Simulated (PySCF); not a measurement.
# AlH3 (SMILES [H][Al]([H])[H]): levels of theory compared

Wanted: a comparison of 6 runs (UPBE0/6-31G*, r2SCAN/6-31G*, UMP2/6-31G*, NEVPT2(6,7)/6-31G*, QCISD(T)/6-31G*, CCSD(T)/6-31G*) of AlH3. The job is set up through a Python script.

Program for the calculation: PySCF 2.14.0.

3 further runs of the same task are left out: 3 set aside as unsound or not needed.

## (1) Starting point

AlH3 has 4 atoms, charge 0, and is taken as a singlet. SMILES: `[H][Al]([H])[H]`. The Al1–H4 distance was set to 1.863 Å, away from the relaxed value.

Bond lengths: Al1–H2 1.553 Å, Al1–H3 1.553 Å. Angles: H2–Al1–H3 120.0°.

## (2) A single-point energy at UPBE0/6-31G(d) (spherical functions) (run 1)

geometry.xyz reads:

```xyz
4

Al     0.160559     0.265844    -0.000872
H      1.713219     0.235344     0.013718
H     -0.589241     1.625704    -0.020012
H     -0.802830    -1.329300     0.004480
```

calc.py reads:

```python
from pyscf import gto, dft

mol = gto.M(
    atom='geometry.xyz',
    basis='6-31g*',
    charge=0,
    verbose=4,
    max_memory=1860,
)

calc0 = dft.UKS(mol)
calc0.xc = 'pbe0'
calc0.grids.level = 5
calc0.conv_tol = 1e-10
calc0.kernel()
if not calc0.converged:
    calc0 = calc0.newton().run(calc0.mo_coeff, calc0.mo_occ)
for _ in range(3):
    mo, _, stable, _ = calc0.stability(return_status=True)
    if stable:
        break
    calc0.kernel(calc0.make_rdm1(mo, calc0.mo_occ))

e_tot = calc0.e_tot
print('Final energy', e_tot)
```

The run is started by

```
$ OMP_NUM_THREADS=1 python calc.py
```

The log of the run:

```text
PySCF version 2.14.0

[... 89 lines left out ...]
converged SCF energy = -244.038806473817  <S^2> = 2.7124969e-12  2S+1 = 1
[... 2 lines left out ...]
Final energy -244.03880647381683
```

Wall time 8.4 s (1 thread of Arm Neoverse V2, shared host); peak memory 0.31 GiB.

## (3) A single-point energy at r2SCAN/6-31G(d) (spherical functions) (run 2)

job.py reads:

```python
from pyscf import gto, dft

mol = gto.M(
    atom='''
Al     0.160559     0.265844    -0.000872
H      1.713219     0.235344     0.013718
H     -0.589241     1.625704    -0.020012
H     -0.802830    -1.329300     0.004480
''',
    max_memory=1860,
    verbose=3,
    basis='6-31g*',
)

mf = dft.RKS(mol)
mf.xc = 'r2scan'
mf.conv_tol = 1e-10
mf.grids.level = 5
mf.kernel()
if not mf.converged:
    mf = mf.newton().run(mf.mo_coeff, mf.mo_occ)

e_final = mf.e_tot
print('E = %.10f Eh' % e_final)
```

The run is started by

```
$ OMP_NUM_THREADS=1 python job.py
```

The log of the run:

```text
converged SCF energy = -244.127165693932
E = -244.1271656939 Eh
```

It took 2.2 s on 1 thread of Arm Neoverse V2, shared host; peak memory 0.19 GiB.

Runs 3 to 5 aren't shown in full; the table further down has their settings and results.

## (4) A single-point energy at CCSD(T)/6-31G(d) (spherical functions) (run 6)

calc.py reads:

```python
from pyscf import gto, scf, cc

system = gto.M(
    atom='Al 0.160559 0.265844 -0.000872; H 1.713219 0.235344 0.013718; H -0.589241 1.625704 -0.020012; H -0.802830 -1.329300 0.004480',
    max_memory=1860,
    basis='6-31g*',
    verbose=3,
    charge=0,
)

hf = scf.RHF(system)
hf.conv_tol = 1e-10
hf.kernel()
if not hf.converged:
    hf = hf.newton().run(hf.mo_coeff, hf.mo_occ)

mycc = cc.CCSD(hf, frozen=5)
mycc.kernel()
e_t = mycc.ccsd_t()
etot = mycc.e_tot + e_t
print('E = %.10f Eh' % etot)
```

The run is started by

```
$ OMP_NUM_THREADS=1 python calc.py
```

The log of the run:

```text
converged SCF energy = -243.599956569199
E(CCSD) = -243.673932901939  E_corr = -0.07397633273960658
CCSD(T) correction = -0.00108557295088278
E = -243.6750184749 Eh
```

Wall time 0.6 s (1 thread of Arm Neoverse V2, shared host); peak memory 0.1 GiB.

## (5) All runs side by side

| run | level | follow instability | integration grid | energy (Eh) | dipole moment (D) of the reference | HOMO energy (eV) | LUMO energy (eV) | wall time |
| --- | --- | --- | --- | --- | --- | --- | --- | --- |
| 1 | UPBE0/6-31G* (spherical functions) | yes | 5 | -244.038806 | 0.64 | -8.08 | -1.81 | 8.4 s |
| 2 | r2SCAN/6-31G* (spherical functions) | – | 5 | -244.127166 | 0.65 | -7.18 | -2.19 | 2.2 s |
| 3 | UMP2/6-31G* (spherical functions) | yes | – | -243.653715 | 0.74 | -10.96 | 0.81 | 0.62 s |
| 4 | NEVPT2(6,7)/6-31G* (spherical functions) | – | – | -243.669881 | 0.74 | -10.96 | 0.81 | 1.3 s |
| 5 | QCISD(T)/6-31G* (spherical functions) | – | – | -243.675044 | 0.74 | -10.96 | 0.81 | 0.66 s |
| 6 | CCSD(T)/6-31G* (spherical functions) | – | – | -243.675018 | 0.74 | -10.96 | 0.81 | 0.6 s |

## (6) Summary of results

```
                                          quantity          value
                               run 6: total energy  -243.67502 Eh
       run 6: dipole moment (Hartree–Fock density)         0.74 D
        run 6: HOMO energy (Hartree–Fock orbitals)      -10.96 eV
        run 6: LUMO energy (Hartree–Fock orbitals)        0.81 eV
      run 6: HOMO–LUMO gap (Hartree–Fock orbitals)       11.77 eV
run 6: correlation energy (5 core orbitals frozen)      -75.1 mEh
                             run 6: (T) correction      -1.09 mEh
                              run 6: T1 diagnostic          0.014
```

What this shows: Totals of different functionals can't be ranked against each other. All runs together took 14 s, the longest 8.4 s.
